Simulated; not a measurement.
Starting geometry of a relaxation: Hydrogen isocyanide (intended: SMILES [C-]#[NH+]), bond C1-N2 stretched by 0.9 A.

```xyz
3

C      1.6880     0.2357     0.0277
N     -0.3514    -0.0412    -0.0048
H     -1.3365    -0.1945    -0.0228
```
Charge 0, spin multiplicity 1.

Calculation: PBE0/6-31G, restricted.

After 9 energy evaluations the energy has fallen by 9.30 eV and the intended bonds are there. Against the start: Newly counted as bonds: C1–N2 (2.06 → 1.18 Å). The end point (C∞v): minimum.

Final geometry:
Bonds (Å): C1–N2 1.185, N2–H3 0.996; angles (°): C1–N2–H3 180.0.

Another start of this set ends 0.63 eV lower at this level (C#N; C∞v). Bonds are judged by distance (1.2 times the sum of covalent radii, 1.32 for bridging hydrogen, 1.5 where pieces are held stiffly; atoms across a flat four-ring of two O, N, S or halogen bridges, and doubly bridged s-block atoms, are not joined).
